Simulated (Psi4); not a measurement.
# AlH2ClO (SMILES [OH][AlH][Cl]): M06-L/cc-pVTZ (sweep point 3)

Aim: the vertical singlet–triplet gap of AlH2ClO at M06-L/cc-pVTZ (sweep point 3), from 2 runs. 

Program for the calculation: Psi4 1.11.

2 further runs of the same task are left out: 1 that didn't finish, 1 set aside as unsound or not needed.

## 1. The molecule

AlH2ClO has 5 atoms, charge 0, and is taken as a singlet. As SMILES, `[OH][AlH][Cl]`. The coordinates come from a PBE0-D4/def2-TZVP relaxation. This is one conformer, not always the lowest.

Bond lengths: O1–Al2 1.684 Å, Al2–Cl3 2.096 Å, O1–H4 0.956 Å, Al2–H5 1.563 Å. Angles: O1–Al2–Cl3 119.8°, O1–Al2–H5 119.3°, Cl3–Al2–H5 120.9°, Al2–O1–H4 124.3°.

## 2. The energy at M06-L/cc-pVTZ (sweep point 3)

The input, job.inp:

```
memory 1600 MB

molecule system {
  O     -1.110100     0.370900    -0.514400
  Al     0.431000     0.184900     0.137500
  Cl     1.114900    -1.725400     0.662800
  H     -1.719500    -0.349100    -0.669500
  H      1.333500     1.445000     0.342200
  symmetry c1
}

set {
  basis cc-pVTZ
  puream true
  scf_type pk
  dft_radial_points 99
  dft_spherical_points 590
}

energy('m06-l')
```

Launch:

```console
$ psi4 job.inp job.out -n 1
```

job.out:

```text
[...]
  Running in c1 symmetry.
[...]
  Nuclear repulsion =  129.301590769676494
[...]
  Multiplicity = 1
[...]
  Nalpha       = 20
  Nbeta        = 20
[...]
    Number of basis functions: 126
[...]
   @RKS iter   1:  -778.94141677701384   -2.79977e-01   6.90875e-03 ADIIS/DIIS
[...]
   @RKS iter   9:  -779.21546723012193   -7.04094e-08   6.02690e-07 DIIS
[...]
    Orbital Energies [Eh]
    ---------------------
    Doubly Occupied:
       1A   -101.177973     2A    -55.793221     3A    -18.967646
       4A     -9.396807     5A     -7.101189     6A     -7.097955
       7A     -7.097184     8A     -4.126072     9A     -2.637072
      10A     -2.631212    11A     -2.627413    12A     -0.964165
      13A     -0.777858    14A     -0.480529    15A     -0.386375
      16A     -0.328657    17A     -0.313762    18A     -0.310819
      19A     -0.295746    20A     -0.291884
[...]
  @RKS Final Energy:  -779.21546723012193
   => Energetics <=
    Nuclear Repulsion Energy =            129.3015907696764941
    One-Electron Energy =               -1335.7898374950946163
    Two-Electron Energy =                 483.6355721056681887
    DFT Exchange-Correlation Energy =     -56.3627926103719901
    Empirical Dispersion Energy =           0.0000000000000000
    VV10 Nonlocal Energy =                  0.0000000000000000
    Total Energy =                       -779.2154672301219307
[...]
 Multipole Moments:
 ------------------------------------------------------------------------------------
     Multipole            Electronic (a.u.)      Nuclear  (a.u.)        Total (a.u.)
 ------------------------------------------------------------------------------------
 L = 1.  Multiply by 2.5417464519 to convert [e a0] to [Debye]
 Dipole X            :          1.5093030           -1.8025124           -0.2932094
 Dipole Y            :         -2.4493274            2.4594517            0.0101244
 Dipole Z            :          0.9315480           -1.0520314           -0.1204834
 Magnitude           :                                                    0.3171600
[...]
```

It took 35 s on 1 thread of Intel Xeon Platinum 8488C (Sapphire Rapids), shared host; peak memory 1 GiB.

## 3. The triplet, same level

The input, input.in:

```
memory 1600 MB

molecule mol {
  0 3
  O     -1.110100     0.370900    -0.514400
  Al     0.431000     0.184900     0.137500
  Cl     1.114900    -1.725400     0.662800
  H     -1.719500    -0.349100    -0.669500
  H      1.333500     1.445000     0.342200
  symmetry c1
}

set basis cc-pVTZ
set reference uks
set puream true
set scf_type pk
set dft_radial_points 99
set dft_spherical_points 590
set maxiter 150

energy("m06-l")
```

Launch:

```console
$ psi4 input.in input.out -n 1
```

input.out:

```text
[...]
  Running in c1 symmetry.
[...]
  Nuclear repulsion =  129.301590769676494
[...]
  Multiplicity = 3
[...]
  Nalpha       = 21
  Nbeta        = 19
[...]
    Number of basis functions: 126
[...]
   @UKS iter   1:  -778.60324012064439    5.81999e-02   7.18332e-03 ADIIS/DIIS
[...]
   @UKS iter  34:  -778.97591091669403   -7.41445e-07   8.69643e-07 DIIS
[...]
   @S^2 Observed:                2.006170567E+00
[...]
    Orbital Energies [Eh]
    ---------------------
    Alpha Occupied:
       1A   -101.223148     2A    -55.782185     3A    -19.020909
       4A     -9.439845     5A     -7.147258     6A     -7.142342
       7A     -7.138922     8A     -4.117912     9A     -2.625160
      10A     -2.624499    11A     -2.622839    12A     -1.018864
      13A     -0.817630    14A     -0.522685    15A     -0.421512
      16A     -0.376452    17A     -0.362512    18A     -0.354448
      19A     -0.342609    20A     -0.331943    21A     -0.080524
    Alpha Virtual:
      22A     -0.055053    23A      0.017133    24A      0.063046
      25A      0.100967    26A      0.112284    27A      0.126568
[...]
  @UKS Final Energy:  -778.97591091669403
   => Energetics <=
    Nuclear Repulsion Energy =            129.3015907696764941
    One-Electron Energy =               -1334.6114681067651873
    Two-Electron Energy =                 482.5885284842770488
    DFT Exchange-Correlation Energy =     -56.2545620638824104
    Empirical Dispersion Energy =           0.0000000000000000
    VV10 Nonlocal Energy =                  0.0000000000000000
    Total Energy =                       -778.9759109166940334
[...]
 Multipole Moments:
 ------------------------------------------------------------------------------------
     Multipole            Electronic (a.u.)      Nuclear  (a.u.)        Total (a.u.)
 ------------------------------------------------------------------------------------
 L = 1.  Multiply by 2.5417464519 to convert [e a0] to [Debye]
 Dipole X            :          1.2409363           -1.8025124           -0.5615761
 Dipole Y            :         -2.8443523            2.4594517           -0.3849006
 Dipole Z            :          0.8642488           -1.0520314           -0.1877826
 Magnitude           :                                                    0.7062425
[...]
```

Run time: 2.2 min. Hardware: 1 thread of Intel Xeon Platinum 8488C (Sapphire Rapids), shared host; peak memory 1 GiB.

## 4. What came out

At M06-L/cc-pVTZ (sweep point 3):

| quantity | value |
| --- | --- |
| singlet: total energy | -779.21547 Eh |
| singlet: dipole moment | 0.81 D |
| singlet: HOMO energy | -7.94 eV |
| singlet: LUMO energy | -1.01 eV |
| singlet: HOMO–LUMO gap | 6.93 eV |
| triplet: total energy | -778.97591 Eh |
| triplet: dipole moment | 1.80 D |
| triplet: HOMO energy (highest over α and β) | -2.19 eV |
| triplet: ⟨S²⟩ | 2.006 |
| vertical energy of the triplet above the singlet | 6.519 eV |

**Reading.** At this shape the triplet lies 6.52 eV (150 kcal/mol) above the singlet.
